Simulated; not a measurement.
**InGa: from a trial structure to a relaxed crystal**

The calculation used an electronic-structure code, DFT PBE, scalar-relativistic, plane waves, PAW. Cutoff 420 eV, Γ-centred k mesh, Gaussian smearing, no spin polarisation in the final step.

The start puts InGa on the nickel arsenide structure type (P6_3/mmc, No. 194), with In in place of Ni, Ga in place of As, at a guessed volume.

```
CELL_PARAMETERS angstrom
3.96413 0.00000 0.00000
-1.98206 3.43303 0.00000
0.00000 0.00000 5.66304
ATOMIC_POSITIONS crystal
In 0.00000 0.00000 0.00000
In 0.00000 0.00000 0.50000
Ga 0.33333 0.66667 0.25000
Ga 0.66667 0.33333 0.75000
```

Cell and atoms relax at zero pressure; the relaxation can't lower the symmetry of the start. After a coarse first stage the cell is made exact in the group found at 0.06 Å.

Energies over the elements count from the elements' standard structures at the same level, with no empirical corrections.

Q: What does it relax into?

A: It keeps P6_3/mmc (No. 194). The result has the nickel arsenide (In on Ni sites) structure. Conventional cell: a = 4.210 Å, c = 6.636 Å. Around In lie 6 Ga at 2.94 Å and 2 In at 3.32 Å; around Ga lie 6 In at 2.94 Å.

```cif
data_structure
_symmetry_space_group_name_H-M 'P6_3/mmc'
_symmetry_Int_Tables_number 194
_cell_length_a 4.2098
_cell_length_b 4.2098
_cell_length_c 6.6355
_cell_angle_alpha 90.000
_cell_angle_beta 90.000
_cell_angle_gamma 120.000
_cell_volume 101.84
loop_
_atom_site_label
_atom_site_type_symbol
_atom_site_symmetry_multiplicity
_atom_site_Wyckoff_symbol
_atom_site_fract_x
_atom_site_fract_y
_atom_site_fract_z
_atom_site_occupancy
In1 In 2 a 0.00000 0.00000 0.00000 1
Ga1 Ga 2 c 0.33333 0.66667 0.25000 1
```

Q: What are its volume, energy, density and gap?

A: The volume per atom is 25.46 Å³, the density is 6.02 g/cm³ and the energy over the elements is 0.13 eV/atom. The gap on the 12×12×8 mesh is 0 eV (a metal).

The final run used a 12×12×8 mesh on its 4-atom cell and 0.10 eV smearing. For metals, differences of a few meV/atom aren't resolved. Symmetry constrained the relaxation, so the result can be a saddle point. The steps took of the order of 90 core-seconds in all.

Cost: 3 runs of about 1.5 core-minutes in all, on Arm Neoverse V2 (shared hosts).